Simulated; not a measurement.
Working through vertical spin-state energies of BFH₂O, SMILES OBF

With the Python package of the program (0.2.0).

At the Python prompt:
```pycon
>>> import dft as az
>>> GEOMETRY = """
... O    -1.01760   -0.37130   -0.01260
... B     0.36230   -0.11080    0.15550
... F     1.25670   -0.45970   -0.91060
... H    -1.32510    0.52850   -0.42460
... H     0.77350    0.33950    1.15090
... """
>>> system = az.Crystal.molecule()
>>> for line in GEOMETRY.strip().splitlines():
...     symbol, *xyz = line.split()
...     system = system.atom(symbol, [float(v) for v in xyz])
...
>>> base = (
...     system.calculation()
...     .basis(gaussian="cc-pVDZ")
...     .correlation("CCSD(T)")
... )
>>> found = {}
>>> for unpaired in [0, 2]:
...     rep = base.spin("collinear", total=unpaired).run(threads=1).report
...     s = unpaired / 2
...     found[unpaired] = rep["free_energy_ev"]
...     print(f"2S+1 = {unpaired + 1}: E = {found[unpaired]:.5f} eV, <S^2> = {abs(rep['mean_field']['state']['spin_squared']):.3f} (pure state {s * (s + 1):.2f})")
...
2S+1 = 1: E = -5461.99224 eV, <S^2> = 0.000 (pure state 0.00)
2S+1 = 3: E = -5455.23309 eV, <S^2> = 2.017 (pure state 2.00)
>>> lowest = min(found, key=found.get)
>>> for unpaired, e in found.items():
...     print(f"multiplicity {unpaired + 1}: {(e - found[lowest]):.3f} eV above the lowest")
...
multiplicity 1: 0.000 eV above the lowest
multiplicity 3: 6.759 eV above the lowest
```

In order: multiplicity 1 (+0.00 eV) and multiplicity 3 (+6.76 eV), all at the one geometry.

Notes:
- Total energies depend on the basis set; only differences at equal settings carry meaning.
- The geometry is a force-field or estimated start, not a minimum of this method, and the basis set is short of its limit. All parts are taken at fixed geometry, without zero-point energy.
- S² is that of the Hartree-Fock reference.
- Hardware and time: 12 s on 1 thread of Intel(R) Xeon(R) Platinum 8488C (Sapphire Rapids) (shared host), peak memory 0.24 GiB.

(Lines on the test bed's own set-up are left out of the output.)
